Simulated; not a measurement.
# P₂N₃−: energies up the ladder, part 2 of 2

The task, for P₂N₃−: energies up the ladder. Charge -1.

Gaussian bases. Earlier steps stand in the parts before.

### 7 Single point, B3LYP-D4/def2-TZVPPD

Contents of input.yaml:

```yaml
crystal:
  periodic: [false, false, false]
  atoms:
    - { symbol: "N", position_ang: [-0.07805086, -1.52492918, -0.29789712] }
    - { symbol: "N", position_ang: [1.0791413, -0.93639295, -0.1949115] }
    - { symbol: P, position_ang: [1.07587693, 0.71752033, 0.12913607] }
    - { symbol: P, position_ang: [-0.99776797, 0.81542816, 0.17045321] }
    - { symbol: "N", position_ang: [-1.1696594, -0.83019634, -0.15021067] }
total_charge: -1
basis:
  gaussian: { orbitals: def2-TZVPPD.json }
hamiltonian:
  xc: { name: B3LYP }
  dispersion: d4
```

On the command line:

```console
$ dft run input.yaml --threads 4 --pin off --max-ram 10240MiB --backend cpu --events-out ev --progress --plain --runs-dir out
```

The program printed:

```text
Warning: RAYON_NUM_THREADS=4 ignored (pool sized by the plan → 4); use --threads N
Engine: dft, aarch64-unknown-linux-gnu
Functional definition: B3LYP
  parameter a0 = 0.2
  parameter ax = 0.72
  parameter ac = 0.81
  exchange = (1 - a0 - ax)*slater_x + ax*b88_x + a0*exact_x
  correlation = (1 - ac)*vwn_rpa_c + ac*lyp_c
1207 factors; their error is unknown
mean field evaluation 1: about -23049.7446 eV, gradient 2.8e1 eV
mean field evaluation 2: about -23045.0858 eV, gradient 5.2e1 eV
mean field evaluation 4: about -23051.1824 eV, gradient 5.9e0 eV
mean field evaluation 8: about -23051.2899 eV, gradient 3.4e-1 eV
mean field evaluation 16: about -23051.2900 eV, gradient 7.3e-5 eV
mean field -23051.29000228 eV, -847.1192828582 hartree, gradient 7.3e-5 eV, S^2 0.000000; 0 other end points of the search recorded, 0 dependent functions left out
reference -23051.29021872 eV, -847.1192908124 hartree; 26, 26 occupied and 181, 181 virtual orbitals, 1207 factors
Total energy: -23051.66221870 eV, -847.1329615593 hartree
```

Run time: 3.5 s. Hardware: 4 threads of Arm Neoverse N1, shared host; peak memory 0.39 GiB.

### 8 Single point, wB97M-V/def2-TZVPPD

Changes to input.yaml since step 7:

```diff
@@ -12,3 +12,2 @@
 hamiltonian:
-  xc: { name: B3LYP }
-  dispersion: d4
+  xc: { name: wB97M-V }
```

On the command line:

```console
$ dft run input.yaml --threads 4 --pin off --max-ram 10240MiB --backend cpu --events-out ev --progress --plain --runs-dir out
```

The program printed (excerpt; [...] marks lines left out):

```text
Warning: RAYON_NUM_THREADS=4 ignored (pool sized by the plan → 4); use --threads N
[...]
Functional definition: wB97M-V
[...]
  gx(w, u) = 1 - cx + cx01*u + cx10*w
  gss(w, u) = css00 + css04*u^4 + css10*w + css20*w^2 + css43*w^4*u^3
  gos(w, u) = cos00 + cos10*w + (cos20 + cos21*u)*w^2 + (cos60 + cos61*u)*w^6
[...]
      + integral(e_c_pw_mod_opposite_spin*gos(b97_w_opposite, b97_u_opposite)) + vv10(b, c)
1187 factors; their error is unknown
257 factors; integrals over basis functions are off by at most 1.1e-5 eV
[...]
mean field -23048.37234855 eV, -847.0120610612 hartree, gradient 1.7e-5 eV, S^2 0.000000; 0 other end points of the search recorded, 0 dependent functions left out
reference -23048.37239339 eV, -847.0120627092 hartree; 26, 26 occupied and 181, 181 virtual orbitals, 1187 factors
Total energy: -23048.37239339 eV, -847.0120627092 hartree
```

Run time: 10 s. Hardware: 4 threads of Arm Neoverse N1, shared host; peak memory 0.53 GiB.

### 9 Single point, B2PLYP/def2-TZVPPD

Changes to input.yaml since step 8:

```diff
@@ -12,2 +12,2 @@
 hamiltonian:
-  xc: { name: wB97M-V }
+  xc: { name: B2PLYP }
```

On the command line:

```console
$ dft run input.yaml --threads 4 --pin off --max-ram 10240MiB --backend cpu --events-out ev --progress --plain --runs-dir out
```

The program printed (excerpt; [...] marks lines left out):

```text
Warning: RAYON_NUM_THREADS=4 ignored (pool sized by the plan → 4); use --threads N
[...]
Functional definition: B2PLYP
[...]
1295 factors; integrals over basis functions are off by at most 9.7e-4 eV
[...]
mean field -23032.28141897 eV, -846.4207303061 hartree, gradient 5.6e-6 eV, S^2 0.000000; 0 other end points of the search recorded, 0 dependent functions left out
13 core orbitals not correlated: weight in the atoms' cores, before any rotation towards them, 1.000 or more for the frozen orbitals, at most 0.000 for the correlated occupied ones
reference -23032.28155671 eV, -846.4207353679 hartree; 13, 13 occupied and 181, 181 virtual orbitals, 1295 factors
second order -31.54738667 eV of doubles, -0.00000000 eV of singles
Total energy: -23040.79935111 eV, -846.7337585386 hartree
```

Wall time 7 s (4 threads of Arm Neoverse N1, shared host); peak memory 0.53 GiB.

### 10 Single point, LDA/def2-TZVPPD

Changes to input.yaml since step 9:

```diff
@@ -12,2 +12,2 @@
 hamiltonian:
-  xc: { name: B2PLYP }
+  xc: lda
```

On the command line:

```console
$ dft run input.yaml --threads 4 --pin off --max-ram 10240MiB --backend cpu --events-out ev --progress --plain --runs-dir out
```

The program printed:

```text
Warning: RAYON_NUM_THREADS=4 ignored (pool sized by the plan → 4); use --threads N
[... 1 set-up line as earlier in the session ...]
Functional definition: SPW92
  exchange = slater_x
  correlation = pw_c
1169 factors; their error is unknown
mean field evaluation 1: about -22945.6484 eV, gradient 3.3e1 eV
mean field evaluation 2: about -22927.6546 eV, gradient 9.0e1 eV
mean field evaluation 4: about -22947.4400 eV, gradient 1.4e1 eV
mean field evaluation 8: about -22947.8124 eV, gradient 2.2e-1 eV
mean field evaluation 16: about -22947.7826 eV, gradient 4.5e-4 eV
mean field -22947.78259272 eV, -843.3154557167 hartree, gradient 4.9e-5 eV, S^2 0.000000; 0 other end points of the search recorded, 0 dependent functions left out
reference -22947.78262717 eV, -843.3154569827 hartree; 26, 26 occupied and 181, 181 virtual orbitals, 1169 factors
Total energy: -22947.78262717 eV, -843.3154569827 hartree
```

It took 1.5 s on 4 threads of Arm Neoverse N1, shared host; peak memory 0.26 GiB.

### 11 Single point, PBE0-D4/def2-SVPD

Changes to input.yaml since step 10:

```diff
@@ -10,4 +10,5 @@
 basis:
-  gaussian: { orbitals: def2-TZVPPD.json }
+  gaussian: { orbitals: def2-SVPD }
 hamiltonian:
-  xc: lda
+  xc: pbe0
+  dispersion: d4
```

On the command line:

```console
$ dft run input.yaml --threads 4 --pin off --max-ram 10240MiB --backend cpu --events-out ev --progress --plain --runs-dir out
```

The program printed:

```text
Warning: RAYON_NUM_THREADS=4 ignored (pool sized by the plan → 4); use --threads N
[... 2 set-up lines as earlier in the session ...]
  parameter a = 0.25
[... 2 set-up lines as earlier in the session ...]
  exchange = (1 - a)*pbe_x(kappa = kappa, mu = beta*pi^2/3) + a*exact_x
[... 1 set-up line as earlier in the session ...]
1015 factors; their error is unknown
mean field evaluation 1: about -23025.9429 eV, gradient 2.3e1 eV
mean field evaluation 2: about -23025.5811 eV, gradient 2.7e1 eV
mean field evaluation 4: about -23026.9827 eV, gradient 1.3e0 eV
mean field evaluation 8: about -23027.1490 eV, gradient 3.4e-1 eV
mean field evaluation 16: about -23027.1492 eV, gradient 4.8e-5 eV
mean field -23027.14922892 eV, -846.2321258006 hartree, gradient 4.8e-5 eV, S^2 0.000000; 0 other end points of the search recorded, 0 dependent functions left out
reference -23027.14925628 eV, -846.2321268059 hartree; 26, 26 occupied and 82, 82 virtual orbitals, 1015 factors
Total energy: -23027.33521206 eV, -846.2389605548 hartree
```

It took 1.4 s on 4 threads of Arm Neoverse N1, shared host; peak memory 0.21 GiB.

### 12 Single point, PBE-D4/def2-SVPD

Changes to input.yaml since step 11:

```diff
@@ -12,3 +12,3 @@
 hamiltonian:
-  xc: pbe0
+  xc: pbe
   dispersion: d4
```

On the command line:

```console
$ dft run input.yaml --threads 4 --pin off --max-ram 10240MiB --backend cpu --events-out ev --progress --plain --runs-dir out
```

The program printed (excerpt; [...] marks lines left out):

```text
Warning: RAYON_NUM_THREADS=4 ignored (pool sized by the plan → 4); use --threads N
[... 6 set-up lines as earlier in the session ...]
991 factors; their error is unknown
mean field evaluation 1: about -23024.8185 eV, gradient 2.7e1 eV
mean field evaluation 2: about -23019.4329 eV, gradient 5.5e1 eV
mean field evaluation 4: about -23026.1349 eV, gradient 9.2e0 eV
mean field evaluation 8: about -23026.2695 eV, gradient 3.0e-1 eV
mean field evaluation 16: about -23026.2697 eV, gradient 4.7e-5 eV
mean field -23026.26972034 eV, -846.1998044562 hartree, gradient 4.7e-5 eV, S^2 0.000000; 0 other end points of the search recorded, 0 dependent functions left out
reference -23026.26975553 eV, -846.1998057496 hartree; 26, 26 occupied and 82, 82 virtual orbitals, 991 factors
Total energy: -23026.49431206 eV, -846.2080580497 hartree
```

Wall time 1.2 s (4 threads of Arm Neoverse N1, shared host); peak memory 0.14 GiB.

### 13 Single point, CCSD(T)/def2-TZVPPD

Changes to input.yaml since step 12:

```diff
@@ -10,5 +10,4 @@
 basis:
-  gaussian: { orbitals: def2-SVPD }
-hamiltonian:
-  xc: pbe
-  dispersion: d4
+  gaussian: { orbitals: def2-TZVPPD.json }
+correlation:
+  method: ccsd_t
```

On the command line:

```console
$ dft run input.yaml --threads 4 --pin off --max-ram 10240MiB --backend cpu --events-out ev --progress --plain --runs-dir out
```

The program printed (excerpt; [...] marks lines left out):

```text
Warning: RAYON_NUM_THREADS=4 ignored (pool sized by the plan → 4); use --threads N
[...]
Functional definition: HF
[...]
1295 factors; integrals over basis functions are off by at most 9.7e-4 eV
[...]
mean field -22990.66116843 eV, -844.8912143101 hartree, gradient 8.8e-6 eV, S^2 0.000000; 0 other end points of the search recorded, 0 dependent functions left out
13 core orbitals not correlated: weight in the atoms' cores, before any rotation towards them, 1.000 or more for the frozen orbitals, at most 0.000 for the correlated occupied ones
reference -22990.66116843 eV, -844.8912143101 hartree; 13, 13 occupied and 181, 181 virtual orbitals, 1295 factors
second order -25.06252090 eV of doubles, -0.00000000 eV of singles
cycle   1  -23.59886910 eV  change     1.5e0 eV  update   1.8e-1
[...]
cycle  12  -24.79088337 eV  change   -2.8e-5 eV  update   1.1e-5
perturbative correction -1.70055633 eV, -0.0624942924 hartree
Total energy: -23017.15260813 eV, -845.8647567623 hartree
```

It took 83 s on 4 threads of Arm Neoverse N1, shared host; peak memory 2.7 GiB.

### 14 Single point, MP2/def2-QZVPPD

Changes to input.yaml since step 13:

```diff
@@ -10,4 +10,4 @@
 basis:
-  gaussian: { orbitals: def2-TZVPPD.json }
+  gaussian: { orbitals: def2-QZVPPD.json }
 correlation:
-  method: ccsd_t
+  method: mp2
```

On the command line:

```console
$ dft run input.yaml --threads 4 --pin off --max-ram 10240MiB --backend cpu --events-out ev --progress --plain --runs-dir out
```

The program printed:

```text
Warning: RAYON_NUM_THREADS=4 ignored (pool sized by the plan → 4); use --threads N
[... 2 set-up lines as earlier in the session ...]
  exchange = exact_x
  correlation = 0
2074 factors; integrals over basis functions are off by at most 8.2e-4 eV
mean field evaluation 1: about -22988.9349 eV, gradient 2.6e1 eV
mean field evaluation 2: about -22989.1033 eV, gradient 2.6e1 eV
mean field evaluation 4: about -22991.2486 eV, gradient 4.8e0 eV
mean field evaluation 8: about -22991.3719 eV, gradient 5.8e-1 eV
mean field -22991.37532376 eV, -844.9174590342 hartree, gradient 5.0e-6 eV, S^2 0.000000; 0 other end points of the search recorded, 0 dependent functions left out
13 core orbitals not correlated: weight in the atoms' cores, before any rotation towards them, 1.000 or more for the frozen orbitals, at most 0.000 for the correlated occupied ones
reference -22991.37532376 eV, -844.9174590342 hartree; 13, 13 occupied and 315, 315 virtual orbitals, 2074 factors
second order -26.75784405 eV of doubles, -0.00000000 eV of singles
Total energy: -23018.13316781 eV, -845.9007916660 hartree
```

Wall time 19 s (4 threads of Arm Neoverse N1, shared host); peak memory 1.5 GiB.

### 15 Extrapolation to the basis-set limit

CCSD(T)/CBS estimate, frozen core: MP2 correlation extrapolated, CCSD(T) less MP2 from the smaller set, from def2-TZVPPD and def2-QZVPPD: mean field -22991.4737 eV, total -23020.9162 eV. The exponents are 7.88 (mean field) and 2.97 (correlation).

### 16 Geometries side by side

| level | N1–N2 (Å) | N1–N5 (Å) | N2–P3 (Å) | rotational constants (MHz) | highest frequency (cm⁻¹) | CPU time |
| --- | --- | --- | --- | --- | --- | --- |
| PBE0-D4/def2-TZVPPD | 1.3023 | 1.3023 | 1.6854 | 5348.4, 4941.7, 2568.5 | 1182 | 2.3 min |

Constants are for the commonest isotopes at the equilibrium geometry; times are CPU times of the relaxations.

### 17 Total energies

| level | energy (eV) | CPU time |
| --- | --- | --- |
| PBE-D4/def2-TZVPPD | -23037.8998 | 9 s |
| r2SCAN-D4/def2-TZVPPD | -23047.0178 | 19 s |
| B3LYP-D4/def2-TZVPPD | -23051.6622 | 13 s |
| wB97M-V/def2-TZVPPD | -23048.3724 | 39 s |
| B2PLYP/def2-TZVPPD | -23040.7994 | 27 s |
| LDA/def2-TZVPPD | -22947.7826 | 5.1 s |
| PBE0-D4/def2-SVPD | -23027.3352 | 4.9 s |
| PBE-D4/def2-SVPD | -23026.4943 | 4 s |
| CCSD(T)/def2-TZVPPD | -23017.1526 | 5.4 min |
| MP2/def2-QZVPPD | -23018.1332 | 74 s |
| CCSD(T)/CBS | -23020.9162 | - |

### 18 Results

What follows sums up all 2 parts.

| quantity | value |
| --- | --- |
| N1–N2 at PBE0-D4/def2-TZVPPD | 1.302 Å |
| N1–N5 at PBE0-D4/def2-TZVPPD | 1.302 Å |
| N2–P3 at PBE0-D4/def2-TZVPPD | 1.685 Å |
| frequencies at PBE0-D4/def2-TZVPPD | 391 to 1182 cm⁻¹ |
| energy at CCSD(T)/CBS | -23020.916 eV |

What this shows: No mode is imaginary, so the geometry is a minimum. These totals serve in differences with atoms or fragments at the same level; alone they don't rank the methods. A T1 diagnostic of 0.022 (charge -1) lies over the usual mark for one of the runs, a hint of some multireference character there.
